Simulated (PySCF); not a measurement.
**Exact simulation of a proton spin system**

Molecule: `C/C=C/OC`, C₄H₈O.

Geometry (Å), atoms numbered from 1 in this order:
```xyz
13

C     2.131   -0.020    0.309
C     0.646    0.106    0.199
C    -0.080   -0.632   -0.629
O    -1.426   -0.618   -0.825
C    -2.183    0.286   -0.060
H     2.507   -0.779   -0.371
H     2.416   -0.288    1.326
H     2.611    0.930    0.073
H     0.191    0.844    0.843
H     0.372   -1.371   -1.277
H    -3.220    0.142   -0.362
H    -2.084    0.081    1.011
H    -1.886    1.321   -0.256
```

All values are calculated (PySCF 2.14): σ from GIAO-PBE0/pcSseg-1, geometry: GFN2-xTB, couplings computed with B3LYP/pcJ-1 (without the spin–dipole term). No solvent model, relativity neglected, single conformer, equivalent nuclei averaged.

Referencing at the same level of theory: ¹H against TMS.

Shifts (ppm): H6/H7/H8 1.73, H9 4.49, H10 6.59, H11/H12/H13 3.60.
Couplings (Hz): H6–H7, H6–H8, H7–H8: -14.8; H6–H9, H7–H9, H8–H9: 7.3; H6–H10, H7–H10, H8–H10: -1.9; H6–H11, H6–H12, H6–H13, H7–H11, H7–H12, H7–H13 …: 0.2; H9–H10: 13.6; H9–H11, H9–H12, H9–H13: -0.2; H10–H11, H10–H12, H10–H13: -0.7; H11–H12, H11–H13, H12–H13: -11.1.

The 8-spin Hamiltonian (Zeeman plus full scalar coupling among like nuclei) was diagonalised exactly; lines are Lorentzian, 0.5 Hz wide, and the maxima above 3 % are listed with the tallest set to 100.

Question: Give the ¹H peak list of this spin system at 90 MHz.

Answer: 
δ in ppm (height): 6.690 (3), 6.683 (6), 6.675 (7), 6.668 (5), 6.662 (7), 6.654 (6), 6.647 (3), 6.544 (3), 6.539 (4), 6.532 (7), 6.524 (8), 6.517 (6), 6.511 (8), 6.503 (7), 6.496 (4), 6.490 (3), 4.686 (4), 4.605 (10), 4.524 (11), 4.454 (9), 4.444 (5), 4.373 (9), 4.292 (4), 3.603 (100), 3.597 (100), 1.780 (44), 1.759 (44), 1.699 (41), 1.678 (42)

Question: And at 400 MHz?

Answer: 
| Hz | ppm | height |
| --- | --- | --- |
| 2644.8 | 6.612 | 4 |
| 2644.2 | 6.610 | 7 |
| 2643.5 | 6.609 | 7 |
| 2642.9 | 6.607 | 5 |
| 2642.2 | 6.606 | 7 |
| 2641.6 | 6.604 | 7 |
| 2640.9 | 6.602 | 4 |
| 2631.2 | 6.578 | 4 |
| 2630.6 | 6.576 | 7 |
| 2629.9 | 6.575 | 7 |
| 2629.2 | 6.573 | 5 |
| 2628.7 | 6.572 | 7 |
| 2628.0 | 6.570 | 7 |
| 2627.3 | 6.568 | 4 |
| 1813.7 | 4.534 | 4 |
| 1806.5 | 4.516 | 11 |
| 1800.1 | 4.500 | 4 |
| 1799.2 | 4.498 | 11 |
| 1792.8 | 4.482 | 11 |
| 1791.9 | 4.480 | 5 |
| 1785.6 | 4.464 | 11 |
| 1778.2 | 4.446 | 4 |
| 1440.2 | 3.601 | 100 |
| 1439.8 | 3.599 | 100 |
| 696.6 | 1.742 | 44 |
| 694.7 | 1.737 | 44 |
| 689.3 | 1.723 | 44 |
| 687.4 | 1.719 | 44 |

Question: Among coupled protons with different shifts, which pair is furthest from first order, and how does the field change that?

Answer: H9 and H10: Δν/J is about 13.9 at 90 MHz (close to first order) and 61.8 at 400 MHz (close to first order). J in Hz doesn't depend on the field, while Δν in Hz grows in proportion to it.

Unscaled 3J(H,H) at this level run about 10 % above measured values.

Wall-clock times with 13 atoms in the input: PBE0/pcSseg-1 NMR shielding, 9 s; B3LYP/pcJ-1 indirect spin-spin coupling, 19 s. They ran on one thread (processor not recorded). Each time covers all that its run computed.
